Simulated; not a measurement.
The same path of CH7NSi + H2 (12 atoms, charge 0, multiplicity 1) was run twice with different band settings. Lost on the way: Si1–C2, H11–H12. Made: Si1–H11, C2–H12.

Level of theory: RKS B3LYP-D4/6-31G* in the program.

Relaxed end points:

```xyz
12
Properties=species:S:1:pos:R:3
Si 0.266 -0.110 0.139
C 0.458 -0.105 2.010
H -0.517 -0.135 2.511
H 1.034 -0.975 2.343
H 0.974 0.802 2.347
H 1.590 -0.119 -0.542
H -0.418 1.166 -0.254
N -0.537 -1.570 -0.364
H -1.486 -1.740 -0.048
H -0.442 -1.855 -1.332
H -2.899 0.738 0.854
H -3.372 0.321 1.251
```

```xyz
12
Properties=species:S:1:pos:R:3
Si -0.522 0.265 -0.970
C -0.301 -0.169 3.015
H -0.178 -0.809 3.894
H -0.365 -0.784 2.113
H 0.556 0.506 2.937
H 0.788 0.810 -0.526
H -0.661 0.584 -2.425
N -0.569 -1.419 -0.535
H -1.445 -1.919 -0.633
H 0.203 -2.013 -0.815
H -1.639 0.945 -0.262
H -1.216 0.421 3.121
```

Common settings: movable images 5; climbing image yes; spring 5.0 eV/Å²; start path through a guess of the saddle point; force threshold 0.05 eV/Å; iteration limit 60; end points relaxed.

| run | optimiser | largest step |
| --- | --- | --- |
| 1 | quadratic models (default) | default |
| 2 | lbfgs | 0.5 Å |

(1) What does each run give, and how far can it be trusted?

## Answers

(1) Run 1: converged after 27 iterations, highest image 2.915 eV above the first end. Neighbouring images differ by up to 2.9 eV, so the band resolves the path poorly. A vibrational analysis at the climbing image gives one clearly imaginary mode, 1621i cm⁻¹: a first-order saddle point.
Run 2: not converged after 60 iterations, highest image 3.369 eV above the first end. The band didn't meet its force threshold, so its energies are provisional: the largest band force was still 0.22 eV/Å, and over the last iterations the top stayed at 3.38 eV.
The orbitals stay closed-shell, which can raise the energy where a bond breaks towards radicals; this wasn't checked here.

Run times: 5 timed runs behind this (1 unconverged or failed) lasted 41 s to 13 min of wall time each (median 2.4 min), on one thread of Arm Neoverse V1. For example: B3LYP-D4/6-31G* relaxation (2 runs, 12 atoms), 41 to 80 s each; B3LYP-D4/6-31G* vibrational analysis, 2.4 min; B3LYP-D4/6-31G* path search (12 atoms), 6.2 min. Launch command: `dft run input.yaml --threads 1 --pin off --max-ram 2048MiB --backend cpu --events-out ev --progress --plain --runs-dir out`. This isn't a like-for-like benchmark. The hosts were shared with other jobs. The program was a development build.
